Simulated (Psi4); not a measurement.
**CH5B (BH2Me) at B3LYP/def2-TZVPPD (density fitting, sweep point 5)**

Aim: the vertical ionisation energy of CH5B (BH2Me) at B3LYP/def2-TZVPPD (density fitting, sweep point 5), from 2 runs. 

The results are computed with Psi4 1.11.

## (1) The structure to begin with

CH5B: 7 atoms, total charge 0, spin state singlet. SMILES: `[H]B([H])C`. Geometry: relaxed at GFN2-xTB.

Bond lengths: B1–C4 1.565 Å, B1–H2 1.170 Å, B1–H3 1.170 Å, C4–H5 1.093 Å, C4–H6 1.087 Å, C4–H7 1.088 Å. Angles: B1–C4–H5 107.0°, B1–C4–H6 114.5°, B1–C4–H7 113.9°, H2–B1–C4 120.0°, H3–B1–C4 120.6°, H5–C4–H6 106.4°, H5–C4–H7 105.8°, H6–C4–H7 108.6°, H2–B1–H3 119.4°.

## (2) The energy at B3LYP/def2-TZVPPD (density fitting, sweep point 5)

File ch5b.py:

```python
import psi4

psi4.set_memory(1600000000)
psi4.set_num_threads(1)
psi4.core.set_output_file('run.log', False)

m = psi4.geometry("""
0 1
B      0.444840     0.781100     0.006260
H      1.614940     0.782320     0.008990
H     -0.129680     1.798100    -0.061390
C     -0.337160    -0.573970     0.039720
H     -0.405600    -0.929380    -0.991140
H     -1.358290    -0.496260     0.405500
H      0.170950    -1.361910     0.592050
units angstrom
symmetry c1
""")

options = {'puream': True, 'scf_type': 'df', 'dft_radial_points': 99, 'dft_spherical_points': 590}
psi4.set_options(options)

e_tot, wfn = psi4.energy("b3lyp/def2-TZVPPD", molecule=m, return_wfn=True)
print('E =', round(e_tot, 9))
```

Command:

```sh
$ python ch5b.py
```

run.log:

```text
[...]
  Running in c1 symmetry.
[...]
  Nuclear repulsion =   31.931012594416508
[...]
  Multiplicity = 1
[...]
  Nalpha       = 8
  Nbeta        = 8
[...]
    Number of basis functions: 159
[...]
   @DF-RKS iter   1:   -65.66957465145988   -3.81499e-01   4.87455e-03 DIIS/ADIIS
[...]
   @DF-RKS iter   7:   -65.97546287399247   -7.10080e-08   2.86074e-07 DIIS
[...]
    Orbital Energies [Eh]
    ---------------------
    Doubly Occupied:
       1A    -10.147912     2A     -6.745911     3A     -0.705050
       4A     -0.489816     5A     -0.418681     6A     -0.406025
       7A     -0.338240     8A     -0.328599
[...]
  @DF-RKS Final Energy:   -65.97546287399247
   => Energetics <=
    Nuclear Repulsion Energy =             31.9310125944165080
    One-Electron Energy =                -150.0267823133439720
    Two-Electron Energy =                  61.3196816156509783
    DFT Exchange-Correlation Energy =      -9.1993747707159770
    Empirical Dispersion Energy =           0.0000000000000000
    VV10 Nonlocal Energy =                  0.0000000000000000
    Total Energy =                        -65.9754628739924698
[...]
 Multipole Moments:
 ------------------------------------------------------------------------------------
     Multipole            Electronic (a.u.)      Nuclear  (a.u.)        Total (a.u.)
 ------------------------------------------------------------------------------------
 L = 1.  Multiply by 2.5417464519 to convert [e a0] to [Debye]
 Dipole X            :          0.5181128           -0.6240675           -0.1059546
 Dipole Y            :          0.9403931           -1.1391485           -0.1987553
 Dipole Z            :          0.0920629           -0.1155367           -0.0234738
 Magnitude           :                                                    0.2264533
[...]
```

Standard output:

```text
E = -65.975462874
```

Wall time 14 s (1 thread of AMD EPYC 9R45 (Zen 5), shared host); peak memory 1.1 GiB.

## (3) The doublet cation at the same level

File calc.py:

```python
import psi4

psi4.set_memory(1600000000)
psi4.set_num_threads(1)
psi4.set_output_file('output.dat', False)

geom = psi4.geometry("""
1 2
B      0.444840     0.781100     0.006260
H      1.614940     0.782320     0.008990
H     -0.129680     1.798100    -0.061390
C     -0.337160    -0.573970     0.039720
H     -0.405600    -0.929380    -0.991140
H     -1.358290    -0.496260     0.405500
H      0.170950    -1.361910     0.592050
symmetry c1
""")

options = {'basis': 'def2-TZVPPD', 'reference': 'uks', 'puream': True, 'scf_type': 'df', 'dft_radial_points': 99, 'dft_spherical_points': 590, 'maxiter': 100}
psi4.set_options(options)

E, wfn = psi4.energy("b3lyp", return_wfn=True)
print(f'b3lyp energy: {E:.10f} Eh')
```

Command:

```sh
$ python calc.py
```

output.dat:

```text
[...]
  Running in c1 symmetry.
[...]
  Nuclear repulsion =   31.931012594416508
[...]
  Multiplicity = 2
[...]
  Nalpha       = 8
  Nbeta        = 7
[...]
    Number of basis functions: 159
[...]
   @DF-UKS iter   1:   -65.31433580485975   -2.62605e-02   4.34947e-03 ADIIS/DIIS
[...]
   @DF-UKS iter  11:   -65.54125503934316   -6.16622e-07   6.58563e-07 DIIS
[...]
   @S^2 Observed:                7.554010228E-01
[...]
    Orbital Energies [Eh]
    ---------------------
    Alpha Occupied:
       1A    -10.425662     2A     -7.071809     3A     -0.983379
       4A     -0.811718     5A     -0.722521     6A     -0.667454
       7A     -0.650695     8A     -0.626080
    Alpha Virtual:
       9A     -0.327508    10A     -0.172129    11A     -0.135663
      12A     -0.128957    13A     -0.122924    14A     -0.098553
      15A     -0.094573    16A     -0.076915    17A     -0.074932
      18A     -0.055438    19A     -0.042330    20A     -0.035970
      21A     -0.028867    22A      0.000661    23A      0.010220
      24A      0.019880    25A      0.030670    26A      0.049893
[...]
  @DF-UKS Final Energy:   -65.54125503934316
   => Energetics <=
    Nuclear Repulsion Energy =             31.9310125944165080
    One-Electron Energy =                -145.3920253202536514
    Two-Electron Energy =                  56.8344308716259832
    DFT Exchange-Correlation Energy =      -8.9146731851319885
    Empirical Dispersion Energy =           0.0000000000000000
    VV10 Nonlocal Energy =                  0.0000000000000000
    Total Energy =                        -65.5412550393431559
[...]
 Multipole Moments:
 ------------------------------------------------------------------------------------
     Multipole            Electronic (a.u.)      Nuclear  (a.u.)        Total (a.u.)
 ------------------------------------------------------------------------------------
 L = 1.  Multiply by 2.5417464519 to convert [e a0] to [Debye]
 Dipole X            :          0.8413144           -0.6240675            0.2172469
 Dipole Y            :          1.5529451           -1.1391485            0.4137966
 Dipole Z            :          0.1235556           -0.1155367            0.0080189
 Magnitude           :                                                    0.4674272
[...]
```

Standard output:

```text
b3lyp energy: -65.5412550393 Eh
```

It took 35 s on 1 thread of AMD EPYC 9R45 (Zen 5), shared host; peak memory 1.1 GiB.

## (4) What came out

Level: B3LYP/def2-TZVPPD (density fitting, sweep point 5).

| quantity | value |
| --- | --- |
| singlet CH5B: total energy | -65.97546 Eh |
| singlet CH5B: dipole moment | 0.58 D |
| singlet CH5B: HOMO energy | -8.94 eV |
| singlet CH5B: LUMO energy | -1.53 eV |
| singlet CH5B: HOMO–LUMO gap | 7.41 eV |
| doublet cation: total energy | -65.54126 Eh |
| doublet cation: HOMO energy (highest over α and β) | -16.75 eV |
| doublet cation: LUMO energy (lowest over α and β) | -14.69 eV |
| doublet cation: ⟨S²⟩ | 0.755 |
| vertical ionisation energy (to the doublet cation) | 11.815 eV |

The vertical ionisation energy comes to 11.82 eV (272 kcal/mol). The negative HOMO energy of the first species, 8.94 eV, lies 2.87 eV below that difference.
